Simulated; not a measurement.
A made-up structure of C₃H₅N, singlet:

N1  (-0.140, 1.206, -0.417)
C2  (0.153, 0.179, -0.113)
C3  (1.009, -0.641, -0.041)
C4  (-0.479, -0.715, 0.591)
H5  (0.523, 1.492, -1.098)
H6  (-1.185, 1.357, -0.490)
H7  (2.040, -1.029, -0.209)
H8  (-0.632, -0.484, 1.707)
H9  (-1.289, -1.365, 0.070)
(Å)

It is relaxed with PBE-D4/def2-SVP and then PBE0-D4/def2-TZVP. Atoms count as bonded within 1.22 times the sum of their covalent radii (H–H: 0.88 Å). The end point is not checked to be a true minimum.

Does its bonding change? (A judgement: the text doesn't fix the answer.)

Computed: No: no bond forms or breaks.

Where it ends: The first stage lowers the energy by 4.90 eV in 9 steps. It ends as C₃H₅N (NC1=CC1):
```csv
atom,x (Å),y (Å),z (Å)
N1,-0.1700,1.4605,-0.5690
C2,0.1350,0.2184,-0.1335
C3,0.9543,-0.7670,0.0538
C4,-0.4160,-0.8949,0.6709
H5,0.4276,1.8620,-1.2728
H6,-1.1470,1.6725,-0.6758
H7,1.9214,-1.2223,-0.0488
H8,-0.5471,-0.7650,1.7496
H9,-1.1582,-1.5642,0.2256
```

For scale, one of the runs: PBE0-D4/def2-TZVP relaxation, 154 basis functions, launched by `dft run in.yaml --threads 2 --pin off --events-out ev --progress --plain --max-ram 4352MiB`. The run took about 19 s on 2 CPU threads of an Arm Neoverse V1 (shared host).
